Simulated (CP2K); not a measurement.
**BNH4 (SMILES BN) at PBE/DZVP-MOLOPT-SR-GTH (core potential)**

Aim: the energy change on altering one bond length of BNH4 at PBE/DZVP-MOLOPT-SR-GTH (core potential), from 2 runs. 

The calculation is run with CP2K 2026.2.

3 further runs of the same task are left out: 2 that didn't finish, 1 set aside as unsound or not needed.

## Step 1: The system as given

BNH4 has 6 atoms, charge 0, and is taken as a singlet. As SMILES, `BN`. Geometry: relaxed at PBE0-D4/def2-TZVP.

Bond lengths: B1–N2 1.385 Å, B1–H3 1.197 Å, B1–H4 1.197 Å, N2–H5 1.006 Å, N2–H6 1.006 Å. Angles: B1–N2–H5 123.2°, B1–N2–H6 123.2°, N2–B1–H3 119.0°, N2–B1–H4 119.0°, H5–N2–H6 113.5°, H3–B1–H4 122.0°.

## Step 2: A single-point energy at PBE/DZVP-MOLOPT-SR-GTH (core potential)

molecule.xyz

```xyz
6

B     -0.128200    -0.679600    -0.025600
N      0.146100     0.677400     0.010800
H      0.225800    -1.368000     0.887500
H     -0.712000    -1.128700    -0.969200
H     -0.121600     1.313700    -0.720800
H      0.632000     1.121400     0.771300
```

molecule.inp

```
&GLOBAL
 PROJECT molecule
 RUN_TYPE ENERGY
 PRINT_LEVEL MEDIUM
&END GLOBAL
&FORCE_EVAL
 METHOD QS
 &DFT
  BASIS_SET_FILE_NAME BASIS_MOLOPT
  POTENTIAL_FILE_NAME GTH_POTENTIALS
  CHARGE 0
  MULTIPLICITY 1
  # Quickstep
  &QS
   METHOD GPW
   EPS_DEFAULT 1.0E-10
  &END QS
  &MGRID
   CUTOFF 400
   REL_CUTOFF 50
   NGRIDS 4
  &END MGRID
  &POISSON
   PERIODIC NONE
   POISSON_SOLVER MULTIPOLE
  &END POISSON
  # self-consistent field
  &SCF
   SCF_GUESS ATOMIC
   EPS_SCF 1.0E-06
   MAX_SCF 100
   ADDED_MOS 5
   &DIAGONALIZATION
    ALGORITHM STANDARD
   &END DIAGONALIZATION
   &MIXING
    METHOD PULAY_MIXING
    ALPHA 0.3
    NBUFFER 4
   &END MIXING
  &END SCF
  # functional
  &XC
   &XC_FUNCTIONAL PBE
   &END XC_FUNCTIONAL
  &END XC
  &PRINT
   &MOMENTS
    PERIODIC F
    REFERENCE COM
    MAX_MOMENT 1
   &END MOMENTS
   &MO ON
    ENERGIES T
    OCCUPATION_NUMBERS T
    NDIGITS 6
    &EACH
     QS_SCF 0
    &END EACH
    ADD_LAST NUMERIC
   &END MO
   &HIRSHFELD OFF
   &END HIRSHFELD
  &END PRINT
 &END DFT
 &SUBSYS
  # vacuum box
  &CELL
   ABC [angstrom] 8.3 9.7 8.9
   PERIODIC NONE
  &END CELL
  &TOPOLOGY
   COORD_FILE_NAME molecule.xyz
   COORD_FILE_FORMAT XYZ
   &CENTER_COORDINATES
   &END CENTER_COORDINATES
  &END TOPOLOGY
  &KIND B
   BASIS_SET DZVP-MOLOPT-SR-GTH-q3
   POTENTIAL GTH-PBE-q3
  &END KIND
  &KIND N
   BASIS_SET DZVP-MOLOPT-SR-GTH-q5
   POTENTIAL GTH-PBE-q5
  &END KIND
  &KIND H
   BASIS_SET DZVP-MOLOPT-SR-GTH-q1
   POTENTIAL GTH-PBE-q1
  &END KIND
 &END SUBSYS
&END FORCE_EVAL
```

Launch:

```
OMP_NUM_THREADS=1 cp2k.psmp molecule.inp > molecule.out
```

Output:

```text
CP2K| version string:                                       CP2K version 2026.2
[...]
 GLOBAL| Method name                                                        CP2K
[...]
 GLOBAL| Run type                                                         ENERGY
[...]
 DFT| Spin restricted Kohn-Sham (RKS) calculation                            RKS
 DFT| Multiplicity                                                             1
[...]
 DFT| Charge                                                                   0
[...]
 FUNCTIONAL| PBE:
 QS| Method:                                                                 GPW
[...]
 QS| Density cutoff [a.u.]:                                                200.0
[...]
 QS| Relative density cutoff [a.u.]:                                        25.0
[...]
                             - Atoms:                                          6
[...]
                             - Spherical basis functions:                     46
[...]
 Number of electrons:                                                         12
[...]
     1 NoMix/Diag. 0.30E+00    0.8     1.15580683       -14.5576153581 -1.46E+01
[...]
    16 Pulay/Diag. 0.30E+00    0.8     0.00000074       -15.1674717538  5.20E-06
  *** SCF run converged in    16 steps ***
[...]
  Overlap energy of the core charge distribution:               0.00000448648585
  Self energy of the core charge distribution:                -36.55195365891799
  Core Hamiltonian energy:                                     11.45163900030414
  Hartree energy:                                              14.97508158540527
  Exchange-correlation energy:                                 -5.04224316702943
  Total energy:                                               -15.16747175375216
[...]
                     Mulliken Population Analysis
 #  Atom  Element  Kind  Atomic population                           Net charge
       1     B        1          3.280171                             -0.280171
       2     N        2          5.069088                             -0.069088
       3     H        3          0.931345                              0.068655
       4     H        3          0.931302                              0.068698
       5     H        3          0.894047                              0.105953
       6     H        3          0.894047                              0.105953
 # Total charge                             12.000000                  0.000000
[...]
  Dipole moment [Debye]
    X=  0.3809683E+00 Y=  0.1884885E+01 Z=  0.5006969E-01  Total=      1.9236520
 ENERGY| Total FORCE_EVAL ( QS ) energy [hartree]            -15.167471753752160
[...]
```

Run time: 14 s. Hardware: 1 thread of Arm Neoverse V1, shared host; peak memory 0.79 GiB.

## Step 3: The distorted shape at the same level

run.inp

```
&GLOBAL
   PROJECT_NAME run
   RUN_TYPE ENERGY
   PRINT_LEVEL MEDIUM
&END GLOBAL

&FORCE_EVAL
   METHOD Quickstep
   &DFT
      BASIS_SET_FILE_NAME BASIS_MOLOPT
      POTENTIAL_FILE_NAME GTH_POTENTIALS
      ! Quickstep
      &QS
         METHOD GPW
         EPS_DEFAULT 1.0E-10
      &END QS
      ! real-space grids
      &MGRID
         CUTOFF 400
         REL_CUTOFF 50
         NGRIDS 4
      &END MGRID
      ! no periodic images
      &POISSON
         PERIODIC NONE
         POISSON_SOLVER MULTIPOLE
      &END POISSON
      ! self-consistent field
      &SCF
         SCF_GUESS ATOMIC
         EPS_SCF 1.0E-06
         MAX_SCF 40
         &OT
            MINIMIZER CG
            PRECONDITIONER FULL_SINGLE_INVERSE
         &END OT
         &OUTER_SCF
            EPS_SCF 1.0E-06
            MAX_SCF 5
         &END OUTER_SCF
      &END SCF
      &XC
         &XC_FUNCTIONAL PBE
         &END XC_FUNCTIONAL
      &END XC
      &PRINT
         &MOMENTS
            PERIODIC F
            REFERENCE COM
            MAX_MOMENT 1
         &END MOMENTS
         &MO_CUBES
            NLUMO 5
            NHOMO -1
            WRITE_CUBE F
         &END MO_CUBES
         &HIRSHFELD OFF
         &END HIRSHFELD
      &END PRINT
   &END DFT
   &SUBSYS
      ! vacuum box
      &CELL
         ABC 8.4 9.9 8.9
         PERIODIC NONE
      &END CELL
      &COORD
         SCALED T
         B    0.48705048   0.42381379   0.50171348
         N    0.52460429   0.58144884   0.50641697
         H    0.52919333   0.35427843   0.60430899
         H    0.41755048   0.37845015   0.39569101
         H    0.49273524   0.64572157   0.42421472
         H    0.58244952   0.62629732   0.59186640
      &END COORD
      &KIND B
         BASIS_SET DZVP-MOLOPT-SR-GTH-q3
         POTENTIAL GTH-PBE-q3
      &END KIND
      &KIND N
         BASIS_SET DZVP-MOLOPT-SR-GTH-q5
         POTENTIAL GTH-PBE-q5
      &END KIND
      &KIND H
         BASIS_SET DZVP-MOLOPT-SR-GTH-q1
         POTENTIAL GTH-PBE-q1
      &END KIND
   &END SUBSYS
&END FORCE_EVAL
```

Launch:

```
OMP_NUM_THREADS=1 cp2k.psmp run.inp > run.out
```

Output:

```text
CP2K| version string:                                       CP2K version 2026.2
[...]
 GLOBAL| Method name                                                        CP2K
[...]
 GLOBAL| Run type                                                         ENERGY
[...]
 DFT| Spin restricted Kohn-Sham (RKS) calculation                            RKS
 DFT| Multiplicity                                                             1
[...]
 DFT| Charge                                                                   0
[...]
 FUNCTIONAL| PBE:
 QS| Method:                                                                 GPW
[...]
 QS| Density cutoff [a.u.]:                                                200.0
[...]
 QS| Relative density cutoff [a.u.]:                                        25.0
[...]
                             - Atoms:                                          6
[...]
                             - Spherical basis functions:                     46
[...]
 Number of electrons:                                                         12
[...]
     1 OT CG       0.80E-01    0.8     0.24876557       -13.8586161495 -1.39E+01
[...]
    20 OT CG       0.12E+00    0.9     0.00000073       -15.1473996031 -3.89E-11
  *** SCF run converged in    20 steps ***
[...]
  Overlap energy of the core charge distribution:               0.00000317002689
  Self energy of the core charge distribution:                -36.55195365891799
  Core Hamiltonian energy:                                     11.17992043789728
  Hartree energy:                                              15.18555782588284
  Exchange-correlation energy:                                 -4.96092737795812
  Total energy:                                               -15.14739960306910
[...]
                     Mulliken Population Analysis
 #  Atom  Element  Kind  Atomic population                           Net charge
       1     B        1          3.103427                             -0.103427
       2     N        2          5.260871                             -0.260871
       3     H        3          0.928319                              0.071681
       4     H        3          0.928271                              0.071729
       5     H        3          0.889556                              0.110444
       6     H        3          0.889557                              0.110443
 # Total charge                             12.000000                  0.000000
[...]
  Dipole moment [Debye]
    X=  0.2529294E+00 Y=  0.1255204E+01 Z=  0.3342577E-01  Total=      1.2808701
[...]
 HOMO - LUMO gap [eV] :    5.099659
 ENERGY| Total FORCE_EVAL ( QS ) energy [hartree]            -15.147399603069097
[...]
```

It took 29 s on 1 thread of Arm Neoverse V1, shared host; peak memory 0.61 GiB.

## Step 4: Results

At PBE/DZVP-MOLOPT-SR-GTH (core potential):

| quantity | value |
| --- | --- |
| first shape: total energy | -15.16747 Eh |
| first shape: dipole moment | 1.92 D |
| first shape: HOMO energy | -7.26 eV |
| first shape: LUMO energy | -0.59 eV |
| first shape: HOMO–LUMO gap | 6.67 eV |
| distorted shape: total energy | -15.14740 Eh |
| distorted shape: dipole moment | 1.28 D |
| distorted shape: HOMO energy | -6.53 eV |
| distorted shape: LUMO energy | -1.43 eV |
| distorted shape: HOMO–LUMO gap | 5.10 eV |
| energy change with the B1–N2 bond stretched from 1.385 to 1.593 Å | 0.546 eV |

With the B1–N2 bond stretched from 1.385 to 1.593 Å the energy rises by 0.55 eV (52.7 kJ/mol). The first shape isn't relaxed at this level, so the change isn't measured from a minimum.
